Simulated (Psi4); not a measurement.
# M06-2X/def2-TZVPP run of HNCO (isocyanic acid)

What is the vertical singlet–triplet gap of HNCO (isocyanic acid) at M06-2X/def2-TZVPP? 

Program for the calculation: Psi4 1.11.

## 1. The structure to begin with

The species is HNCO (4 atoms), meant as a singlet with charge 0. SMILES: `N=C=O`. Geometry: relaxed at PBE0-D4/def2-TZVP.

Bond lengths: N1–C2 1.208 Å, C2–O3 1.161 Å, N1–H4 1.004 Å. Angles: N1–C2–O3 173.0°, C2–N1–H4 125.4°.

## 2. Energy and gradient at M06-2X/def2-TZVPP

Input file calc.py:

```python
import psi4

psi4.set_memory(1600000000)
psi4.set_num_threads(1)
psi4.core.set_output_file('output.dat', False)

m = psi4.geometry("""
0 1
N      0.505000    -0.390800    -0.422600
C     -0.462300     0.160800     0.046400
O     -1.461800     0.645200     0.383400
H      1.419000    -0.415200    -0.007200
symmetry c1
""")

psi4.set_options({
    'basis': 'def2-TZVPP',
    'reference': 'rks',
    'puream': True,
    'e_convergence': 1e-09,
    'd_convergence': 1e-08,
    'scf_type': 'pk',
    'dft_radial_points': 99,
    'dft_spherical_points': 590,
})

result, w = psi4.gradient('m06-2x', return_wfn=True)
psi4.oeprop(w, 'LOWDIN_CHARGES', 'WIBERG_LOWDIN_INDICES', 'MAYER_INDICES')
print('gradient / Eh bohr^-1')
print(result.np.round(6))
print(f'energy = {w.energy():.10f} Eh')
for k, v in sorted(psi4.core.scalar_variables().items()):
    print(f'{k:45s} {v:18.10f}')
```

Run with:

```bash
python calc.py
```

output.dat:

```text
[...]
  Running in c1 symmetry.
[...]
  Nuclear repulsion =   59.480594069378860
[...]
  Multiplicity = 1
[...]
  Nalpha       = 11
  Nbeta        = 11
[...]
    Number of basis functions: 107
[...]
   @RKS iter   1:  -168.54775804056436   -4.40892e-01   5.87110e-03 ADIIS/DIIS
[...]
   @RKS iter  11:  -168.68864375302627   -1.86731e-11   7.36099e-09 DIIS
[...]
    Orbital Energies [Eh]
    ---------------------
    Doubly Occupied:
       1A    -19.686513     2A    -14.777514     3A    -10.691958
       4A     -1.247618     5A     -1.058932     6A     -0.692491
       7A     -0.605826     8A     -0.559237     9A     -0.551800
      10A     -0.403503    11A     -0.378030
[...]
  @RKS Final Energy:  -168.68864375302627
   => Energetics <=
    Nuclear Repulsion Energy =             59.4805940693788600
    One-Electron Energy =                -346.5699169616785866
    Two-Electron Energy =                 128.6202983695123692
    DFT Exchange-Correlation Energy =     -10.2196192302389122
    Empirical Dispersion Energy =           0.0000000000000000
    VV10 Nonlocal Energy =                  0.0000000000000000
    Total Energy =                       -168.6886437530262697
[...]
 Multipole Moments:
 ------------------------------------------------------------------------------------
     Multipole            Electronic (a.u.)      Nuclear  (a.u.)        Total (a.u.)
 ------------------------------------------------------------------------------------
 L = 1.  Multiply by 2.5417464519 to convert [e a0] to [Debye]
 Dipole X            :         -0.9568198            1.7679693            0.8111496
 Dipole Y            :          0.4387957           -0.5238936           -0.0850979
 Dipole Z            :          0.2792646           -0.0203745            0.2588901
 Magnitude           :                                                    0.8557040
[...]
  -Total Gradient:
     Atom            X                  Y                   Z
    ------   -----------------  -----------------  -----------------
       1        0.002150939495    -0.001138582077    -0.000877594607
       2        0.002796262043    -0.000677186618     0.000193834179
       3       -0.004447702137     0.001863640967     0.001013455409
       4       -0.000489891867    -0.000050465532    -0.000329436400
[...]
```

On the terminal:

```text
Memory set to   1.490 GiB by Python driver.
  Threads set to 1 by Python driver.
gradient / Eh bohr^-1
[[ 2.151e-03 -1.139e-03 -8.780e-04]
 [ 2.796e-03 -6.770e-04  1.940e-04]
 [-4.448e-03  1.864e-03  1.013e-03]
 [-4.900e-04 -5.000e-05 -3.290e-04]]
energy = -168.6886437530 Eh
CURRENT ENERGY                                   -168.6886437530
CURRENT REFERENCE ENERGY                         -168.6886437530
DD SOLVATION ENERGY                                 0.0000000000
DFT FUNCTIONAL TOTAL ENERGY                      -168.6886437530
DFT TOTAL ENERGY                                 -168.6886437530
DFT VV10 ENERGY                                     0.0000000000
DFT XC ENERGY                                     -10.2196192302
GRID ELECTRONS ALPHA                               11.0000000067
GRID ELECTRONS BETA                                11.0000000067
GRID ELECTRONS TOTAL                               22.0000000134
NUCLEAR REPULSION ENERGY                           59.4805940694
ONE-ELECTRON ENERGY                              -346.5699169617
PCM POLARIZATION ENERGY                             0.0000000000
PE ENERGY                                           0.0000000000
SCF ITERATION ENERGY                             -168.6886437530
SCF ITERATIONS                                     11.0000000000
SCF TOTAL ENERGY                                 -168.6886437530
TWO-ELECTRON ENERGY                               128.6202983695
XC GRID RADIAL POINTS                              99.0000000000
XC GRID SPHERICAL POINTS                          590.0000000000
XC GRID TOTAL POINTS                           224575.0000000000
```

It took 24 s on 1 thread of Intel Xeon 6975P-C (Granite Rapids), shared host; peak memory 0.61 GiB.

## 3. The triplet

Input file job.in:

```
memory 1600 MB

molecule {
  0 3
  N      0.505000    -0.390800    -0.422600
  C     -0.462300     0.160800     0.046400
  O     -1.461800     0.645200     0.383400
  H      1.419000    -0.415200    -0.007200
  units angstrom
  symmetry c1
  no_reorient
  no_com
}

set {
  basis                def2-TZVPP
  reference            uks
  puream               true
  e_convergence        1e-09
  d_convergence        1e-08
  scf_type             pk
  dft_radial_points    99
  dft_spherical_points 590
  maxiter              200
}

result, w = gradient('m06-2x', return_wfn=True)
oeprop(w, 'MULLIKEN_CHARGES', 'MAYER_INDICES', 'DIPOLE')
```

Run with:

```bash
psi4 -n 1 job.in job.out
```

job.out, shortened:

```text
[...]
  Running in c1 symmetry.
[...]
  Nuclear repulsion =   59.480594069378874
[...]
  Multiplicity = 3
[...]
  Nalpha       = 12
  Nbeta        = 10
[...]
    Number of basis functions: 107
[...]
   @UKS iter   1:  -168.36726556780224   -2.60400e-01   4.17065e-03 ADIIS/DIIS
[...]
   @UKS iter  16:  -168.45121569822297   -1.11697e-11   9.42228e-09 DIIS
[...]
   @S^2 Observed:                2.021023072E+00
[...]
  @UKS Final Energy:  -168.45121569822297
   => Energetics <=
    Nuclear Repulsion Energy =             59.4805940693788742
    One-Electron Energy =                -346.2173998076372072
    Two-Electron Energy =                 128.5034379682751364
    DFT Exchange-Correlation Energy =     -10.2178479282397561
    Empirical Dispersion Energy =           0.0000000000000000
    VV10 Nonlocal Energy =                  0.0000000000000000
    Total Energy =                       -168.4512156982229669
[...]
  -Total Gradient:
     Atom            X                  Y                   Z
    ------   -----------------  -----------------  -----------------
       1       -0.064791986453     0.081669374014     0.108693323928
       2       -0.005970073274    -0.037683672780    -0.068094370842
       3        0.102235022818    -0.037185411268    -0.013099228244
       4       -0.031449979867    -0.006803019240    -0.027492963107
[...]
 Multipole Moments:
 ------------------------------------------------------------------------------------
     Multipole            Electronic (a.u.)      Nuclear  (a.u.)        Total (a.u.)
 ------------------------------------------------------------------------------------
 L = 1.  Multiply by 2.5417464519 to convert [e a0] to [Debye]
 Dipole X            :         18.6970911          -17.9792323            0.7178587
 Dipole Y            :         -5.7934042            5.6230691           -0.1703351
 Dipole Z            :         -0.6535479            0.7184739            0.0649260
 Magnitude           :                                                    0.7406420
[...]
  Mulliken Charges: (a.u.)
   Center  Symbol    Alpha    Beta     Spin     Total
       1     N     3.91924  3.15149  0.76775 -0.07073
       2     C     3.26493  2.72326  0.54166  0.01181
       3     O     4.34093  3.77149  0.56944 -0.11242
[...]
```

Wall time 38 s (1 thread of Intel Xeon 6975P-C (Granite Rapids), shared host); peak memory 0.6 GiB.

## 4. Results

At M06-2X/def2-TZVPP:

| quantity | value |
| --- | --- |
| singlet: total energy | -168.68864 Eh |
| singlet: dipole moment | 2.17 D |
| singlet: HOMO energy | -10.29 eV |
| singlet: LUMO energy | 1.14 eV |
| singlet: HOMO–LUMO gap | 11.43 eV |
| singlet: largest force on an atom | 0.253 eV/Å |
| triplet: total energy | -168.45122 Eh |
| triplet: dipole moment | 1.88 D |
| triplet: HOMO energy (highest over α and β) | -3.78 eV |
| triplet: ⟨S²⟩ | 2.021 |
| triplet: largest force on an atom | 7.744 eV/Å |
| vertical energy of the triplet above the singlet | 6.461 eV |

At this shape the triplet lies 6.46 eV (149 kcal/mol) above the singlet. The largest force (singlet) is 0.25 eV/Å: the shape isn't a stationary point for this species at this level.
